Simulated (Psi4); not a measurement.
# AlH3 (SMILES [AlH3]) at MP2/def2-TZVPPD

What is the vertical singlet–triplet gap of AlH3 at MP2/def2-TZVPPD? 

Program for the calculation: Psi4 1.11.

4 further runs of the same task are left out: 4 that didn't finish.

**1. Starting point**

The species is AlH3 (4 atoms), meant as a singlet with charge 0. As SMILES, `[AlH3]`. Geometry: relaxed at PBE0-D4/def2-TZVP.

Bond lengths: Al1–H2 1.586 Å, Al1–H3 1.586 Å, Al1–H4 1.586 Å. Angles: H2–Al1–H3 120.0°, H2–Al1–H4 120.0°, H3–Al1–H4 120.0°.

**2. A single-point energy at MP2/def2-TZVPPD**

Contents of run.py:

```python
import numpy as np
from ase.calculators.psi4 import Psi4
from ase import Atoms

mol = Atoms(['Al', 'H', 'H', 'H'], positions=[
    [0.013700, -0.014800, -0.005100],
    [0.633200, 0.670900, 1.283600],
    [-1.340800, -0.832000, 0.105100],
    [0.749400, 0.115700, -1.403900],
])
calc = Psi4(atoms=mol, method='mp2', basis='def2-TZVPPD', memory='2200MB', num_threads=1, charge=0, multiplicity=1, label='calc')
calc.psi4.set_options({'puream': True, 'e_convergence': 1e-09, 'd_convergence': 1e-08, 'scf_type': 'pk', 'num_frozen_docc': 5, 'mp2_type': 'conv'})
mol.calc = calc

print(f'energy: {mol.get_potential_energy():.6f} eV')
```

The run is started by

```bash
$ python run.py
```

calc.dat:

```text
[...]
  Running in c1 symmetry.
[...]
  Nuclear repulsion =   13.592190814956911
[...]
  Multiplicity = 1
[...]
  Nalpha       = 8
  Nbeta        = 8
[...]
    Number of basis functions: 99
[...]
   @RHF iter   1:  -243.63490858797604   -6.22300e-01   1.24665e-03 ADIIS/DIIS
[...]
   @RHF iter   8:  -243.64194387680647   -2.72848e-12   1.06616e-09 DIIS
[...]
    Orbital Energies [Eh]
    ---------------------
    Doubly Occupied:
       1A    -58.474183     2A     -4.890153     3A     -3.205599
       4A     -3.202788     5A     -3.202787     6A     -0.568659
       7A     -0.431682     8A     -0.431668
[...]
  @RHF Final Energy:  -243.64194387680647
   => Energetics <=
    Nuclear Repulsion Energy =             13.5921908149569113
    One-Electron Energy =                -365.6532300922311833
    Two-Electron Energy =                 108.4190954004678247
    Total Energy =                       -243.6419438768064651
[...]
 Multipole Moments:
 ------------------------------------------------------------------------------------
     Multipole            Electronic (a.u.)      Nuclear  (a.u.)        Total (a.u.)
 ------------------------------------------------------------------------------------
 L = 1.  Multiply by 2.5417464519 to convert [e a0] to [Debye]
 Dipole X            :         -0.0010991            0.0006119           -0.0004871
 Dipole Y            :          0.0015540           -0.0008742            0.0006799
 Dipole Z            :         -0.0001405            0.0000874           -0.0000531
 Magnitude           :                                                    0.0008381
[...]
	SCS-MP2 Total Energy (a.u.)        :  -243.75125810130851
	SOS-MP2 Total Energy (a.u.)        :  -243.74969943244309
	SCSN-MP2 Total Energy (a.u.)       :  -243.65017364841600
[...]
	SOS-PI-MP2 Total Energy (a.u.)     :  -243.76765869171587
[...]
	MP2 Total Energy (a.u.)            :  -243.73641617976665
[...]
```

Standard output:

```text
energy: -6632.405709 eV
```

Wall time 7.5 s (1 thread of Intel Xeon Platinum 8259CL at 2.50GHz (Skylake/Cascade Lake), shared host); peak memory 0.58 GiB.

**3. The triplet, same level**

Contents of input.in:

```
memory 2.2 GB

molecule {
  0 3
  Al     0.013700    -0.014800    -0.005100
  H      0.633200     0.670900     1.283600
  H     -1.340800    -0.832000     0.105100
  H      0.749400     0.115700    -1.403900
  symmetry c1
}

set basis def2-TZVPPD
set reference uhf
set puream true
set e_convergence 1e-09
set d_convergence 1e-08
set scf_type pk
set num_frozen_docc 5
set mp2_type conv
set maxiter 100

e_tot, wfn = energy("mp2", return_wfn=True)
print_variables()
```

The run is started by

```bash
$ psi4 input.in input.out -n 1
```

input.out:

```text
[...]
  Running in c1 symmetry.
[...]
  Nuclear repulsion =   13.592190814956911
[...]
  Multiplicity = 3
[...]
  Nalpha       = 9
  Nbeta        = 7
[...]
    Number of basis functions: 99
[...]
   @UHF iter   1:  -243.42093424816130   -4.08326e-01   1.66867e-03 ADIIS/DIIS
[...]
   @UHF iter  16:  -243.45700073448134   -5.00222e-11   7.16240e-09 DIIS
[...]
   @S^2 Observed:                2.006032142E+00
[...]
    Orbital Energies [Eh]
    ---------------------
    Alpha Occupied:
       1A    -58.486790     2A     -4.905117     3A     -3.224927
       4A     -3.222966     5A     -3.215432     6A     -0.748527
       7A     -0.524920     8A     -0.436718     9A     -0.223907
    Alpha Virtual:
      10A      0.040726    11A      0.068421    12A      0.081272
      13A      0.102110    14A      0.104130    15A      0.111647
      16A      0.119778    17A      0.151697    18A      0.176037
      19A      0.214320    20A      0.221498    21A      0.238480
      22A      0.240082    23A      0.280717    24A      0.295574
      25A      0.296731    26A      0.332064    27A      0.346899
[...]
  @UHF Final Energy:  -243.45700073448134
   => Energetics <=
    Nuclear Repulsion Energy =             13.5921908149569113
    One-Electron Energy =                -365.1527847549547801
    Two-Electron Energy =                 108.1035932055165318
    Total Energy =                       -243.4570007344813689
  UHF NO Occupations:
  HONO-2 :    7  A 1.9971675
  HONO-1 :    8  A 1.0000000
[...]
 Multipole Moments:
 ------------------------------------------------------------------------------------
     Multipole            Electronic (a.u.)      Nuclear  (a.u.)        Total (a.u.)
 ------------------------------------------------------------------------------------
 L = 1.  Multiply by 2.5417464519 to convert [e a0] to [Debye]
 Dipole X            :          0.4361940            0.0006119            0.4368059
 Dipole Y            :          0.0768466           -0.0008742            0.0759724
 Dipole Z            :         -0.8286857            0.0000874           -0.8285983
 Magnitude           :                                                    0.9397587
[...]
	SCS-MP2 Total Energy (a.u.)        :  -243.54644534504791
	SOS-MP2 Total Energy (a.u.)        :  -243.54278502121079
	SCSN-MP2 Total Energy (a.u.)       :  -243.47632724434141
[...]
	SOS-PI-MP2 Total Energy (a.u.)     :  -243.55708240233238
[...]
	MP2 Total Energy (a.u.)            :  -243.53946861160065
[...]
```

Run time: 9.6 s. Hardware: 1 thread of Intel Xeon Platinum 8259CL at 2.50GHz (Skylake/Cascade Lake), shared host; peak memory 0.57 GiB.

**4. Results**

At MP2/def2-TZVPPD, 5 core orbitals frozen:

| quantity | value |
| --- | --- |
| singlet: total energy | -243.73642 Eh |
| singlet: HOMO energy (Hartree–Fock orbitals) | -11.75 eV |
| singlet: LUMO energy (Hartree–Fock orbitals) | 0.88 eV |
| singlet: HOMO–LUMO gap (Hartree–Fock orbitals) | 12.63 eV |
| singlet: correlation energy (5 core orbitals frozen) | -94.5 mEh |
| triplet: total energy | -243.53947 Eh |
| triplet: HOMO energy (Hartree–Fock orbitals) (highest over α and β) | -6.09 eV |
| triplet: LUMO energy (Hartree–Fock orbitals) (lowest over α and β) | -2.99 eV |
| triplet: correlation energy (5 core orbitals frozen) | -82.5 mEh |
| triplet: ⟨S²⟩ of the reference determinant | 2.006 |
| vertical energy of the triplet above the singlet | 5.359 eV |

What this shows: At this shape the triplet lies 5.36 eV (517 kJ/mol) above the singlet.
